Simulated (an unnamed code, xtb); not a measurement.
**Isomers of C3H4F2**

2 of its isomers, all singlets with charge 0: A = `C/C(F)=C\F`; B = `C=CC(F)F`.

Shapes, held fixed at every level: PBE0-D4/def2-TZVP. Flexible molecules stand in one conformer, not always the lowest. Programs: unnamed code, xtb 6.7.1.

Electronic energies in kJ/mol, without zero-point or thermal terms.

**Question.** Which isomer should be the most stable, and roughly by how much?

**Answer.** B < A in rising energy, over a span of 28 kJ/mol, by CCSD(T)/CBS estimate. GFN2-xTB puts A lowest. The B − A difference spans -35.8 to +20.8 kJ/mol over the levels. The CBS estimate extrapolates MP2 from def2-TZVPP and def2-QZVPP and adds CCSD(T) − MP2 in the triple-zeta set, cores frozen.

```
               level                   kind  B − A
            GFN2-xTB         semi-empirical  +20.8
       HF/def2-TZVPP           Hartree–Fock  -35.8
    SPW92/def2-TZVPP                    LDA   -9.3
r2SCAN-D4/def2-TZVPP               meta-GGA  -19.0
  PBE0-D4/def2-TZVPP          global hybrid  -17.6
        MP2/def2-SVP    perturbation theory  -27.5
       CCSD/def2-SVP  coupled cluster or CI  -28.8
CCSD(T)/CBS estimate  coupled cluster or CI  -27.8
```
